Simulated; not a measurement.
C2H2N2O (`c1nnco1`). The species carries charge 0 and has multiplicity 1.

| atom | x (Å) | y (Å) | z (Å) |
| --- | --- | --- | --- |
| C1 | -1.007 | -0.205 | 0.219 |
| N2 | -0.808 | -0.063 | -1.039 |
| N3 | 0.546 | 0.200 | -1.182 |
| C4 | 1.033 | 0.192 | 0.003 |
| O5 | 0.113 | -0.059 | 0.955 |
| H6 | -1.930 | -0.420 | 0.733 |
| H7 | 2.053 | 0.355 | 0.311 |

(1) What are the harmonic wavenumbers in cm⁻¹ at PBE0-D4/def2-TZVP (finite differences of forces, unscaled)? (An estimate is asked.)

(2) Is this a minimum?

(3) Give the ideal-gas thermochemistry at 298.15 K and 1 bar (rigid rotor, harmonic oscillator; point group C2v, symmetry number 2).

(4) And at 400, 500, 600, 800 and 1000 K?

(5) Rotational constants (cm⁻¹)?

Results:

(1) The calculation gave: 655, 687, 854, 880, 965, 966, 1034, 1135, 1136, 1241, 1322, 1567, 1590, 3298, 3305.

(2) Yes, all 15 modes are real.

(3) Zero-point energy 123.4 kJ/mol; H(298) − E = 134.8 kJ/mol; entropy 262.1 J/(mol·K), of which translation 161.9, rotation 94.0, vibration 6.2; G(298) − E = 56.7 kJ/mol.

(4) 
| T (K) | H − E (kJ/mol) | S (J/mol/K) | G − E (kJ/mol) |
| --- | --- | --- | --- |
| 400 | 141.2 | 280.4 | 29.0 |
| 500 | 149.1 | 298.0 | 0.1 |
| 600 | 158.3 | 314.8 | -30.5 |
| 800 | 179.6 | 345.3 | -96.6 |
| 1000 | 203.6 | 372.0 | -168.4 |

(5) 0.3506, 0.346, 0.1742.

Wall-clock times of runs on this molecule (7 atoms): PBE0-D4/def2-TZVP relaxation, 19 s; PBE0-D4/def2-TZVP vibrational analysis, 84 s. They ran on 2 threads of AMD EPYC 7R13. The hosts were shared with other jobs. The program was a development build.
